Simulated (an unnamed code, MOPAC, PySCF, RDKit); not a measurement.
Pair of molecules: HF (SMILES F) (first 2 atoms) with CH4 (SMILES C); geometry from B3LYP-D3(BJ)/def2-TZVP.
(charge 0, multiplicity 1):
```xyz
7

F     -0.3093    -0.0240    -0.3173
H     -0.2490    -0.0113     0.6076
C     -0.0413    -0.0322     2.8911
H     -0.2445     0.9842     2.5513
H      0.0362    -0.0256     3.9767
H     -0.8561    -0.6979     2.6042
H      0.9016    -0.3884     2.4751
```

Interaction energies are E(AB) − E(A) − E(B) at the monomers' geometry in the complex; basis-set methods are counterpoise corrected. RDKit's UFF carries no charges.

The state that AM1 reach isn't checked.

Codes used: unnamed code (Gaussian orbitals); MOPAC for AM1 (differences of heats of formation); PySCF for the dispersion terms; RDKit for the force fields. Each number belongs to the level named beside it.

Q: One of these levels gives -6.6 kJ/mol for the interaction energy. Which?
A) PBE0-D3(BJ)/def2-TZVPPD
B) PBE0/def2-TZVPPD
C) AM1
D) UFF

A: B, PBE0/def2-TZVPPD. The others give 27.9 (UFF), -2.1 (AM1), -8.3 (PBE0-D3(BJ)/def2-TZVPPD)

The unnamed code is a first-principles code.
